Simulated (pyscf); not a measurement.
# Elimination: F–CH(F)–O–SiH₃ → O=C(F)–F + SiH₄

Gas phase, singlet surface, charge 0. Bonds broken: C2–H6, O4–Si5. Bonds formed: Si5–H6. Optimised with ωB97X-D3(BJ)/def2-SVP in PySCF.

Transition state (Å):

```xyz
9

F      1.2906    -0.2928    -1.0314
C      0.5335     0.6023    -0.3855
F      1.3444     1.5740     0.0493
O     -0.6047     0.8708    -0.7931
Si    -1.1903    -0.1495     0.9760
H      0.4392    -0.0890     0.8148
H     -1.8516    -1.1108     0.0685
H     -0.9663    -0.9010     2.2624
H     -1.8106     1.1325     1.3721
```

One imaginary mode, 742i cm⁻¹; descent along it reached the two sides named.

| bond | change | reactant side (Å) | saddle | product side |
|---|---|---|---|---|
| C2–H6 | breaks | 1.108 | 1.388 | 2.8 |
| O4–Si5 | breaks | 1.683 | 2.125 | 3.3 |
| Si5–H6 | forms | 2.9 | 1.639 | 1.494 |

Electronic energies relative to the reactant's lowest minimum found (kJ/mol):

```tsv
level	barrier	reaction energy
ωB97X-D3(BJ)/def2-TZVP	295.0	+151.5
PBE/def2-TZVP	253.4	+123.9
r²SCAN/def2-TZVP	272.6	+144.0
B3LYP-D3(BJ)/def2-TZVP	289.4	+141.7
PBE0-D3(BJ)/def2-TZVP	278.2	+147.2
M06-2X/def2-TZVP	307.1	+167.5
ωB97M-D3(BJ)/def2-TZVP	290.5	+145.1
HF/def2-TZVP	353.0	+142.5
```

With ωB97M-D3(BJ)/def2-TZVP energies and thermal terms (ideal gas, 1 atm, RRHO with modes under 100 cm⁻¹ raised to 100, one conformer, R ln 2 for rigid chiral ones), in kJ/mol:

| T (K) | ΔH‡ | ΔG‡ | ΔH | ΔG |
|---|---|---|---|---|
| 298 | 276.7 | 279.1 | +127.8 | +87.3 |
| 600 | 275.9 | 281.7 | +126.2 | +46.6 |
| 900 | 274.8 | 284.8 | +122.9 | +7.5 |
| 1200 | 273.5 | 288.3 | +119.1 | -30.4 |

The same reactants have a lower exit, to O=CH–F + F–SiH₃ (barrier +128.5 kJ/mol at ωB97M-D3(BJ), against +290.5 kJ/mol here). One saddle was located; it need not be the lowest between these sides.
